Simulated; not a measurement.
Reaction: H3BSO2 (SMILES OB(O)S) → H2BO2 (SMILES O[B]O, doublet) + HS (SMILES [SH], doublet) (the B-S bond breaks)
Each species at its own B3LYP-D3(BJ)/def2-TZVP minimum, one conformer.

Total energies in hartree. Open shells are spin-unrestricted; no spin-orbit coupling. Correlated methods leave the cores frozen. No relativity.

```csv
species,HF/cc-pV(T+d)Z,CCSD(T)/cc-pV(T+d)Z,HF/cc-pV(Q+d)Z,CCSD(T)/cc-pV(Q+d)Z,CCSD(T)/cc-pV(D+d)Z,CCSDT(Q)/cc-pV(D+d)Z
"1: H3BSO2 (borothioic acid, SMILES OB(O)S)",-573.91936,-574.72944,-573.93669,-574.80405,-574.48081,-574.48318
"2: H2BO2 (SMILES O[B]O, doublet)",-175.68559,-176.27020,-175.69995,-176.32621,-176.08418,-176.08598
"3: HS (SMILES [SH], doublet)",-398.10608,-398.28901,-398.10985,-398.30558,-398.22993,-398.23055
```

Q: Work out the bond dissociation energy (electronic) in kJ/mol: take Hartree-Fock from cc-pV(Q+d)Z, extrapolate the CCSD(T) correlation energy as X^-3 (X = 3, 4), and add CCSDT(Q) - CCSD(T) in cc-pV(D+d)Z. 1 hartree = 2625.5 kJ/mol.

A: 
Species 1: correlation (64·(-0.86736) - 27·(-0.81008))/37 = -0.90916; step -0.00237; E1 = -573.93669 + (-0.90916) + (-0.00237) = -574.84822
Species 2: correlation (64·(-0.62626) - 27·(-0.58461))/37 = -0.65665; step -0.00180; E2 = -175.69995 + (-0.65665) + (-0.00180) = -176.35840
Species 3: correlation (64·(-0.19573) - 27·(-0.18293))/37 = -0.20507; step -0.00062; E3 = -398.10985 + (-0.20507) + (-0.00062) = -398.31554
-1·E1 +1·E2 +1·E3 = 0.17428 hartree = 457.6 kJ/mol.
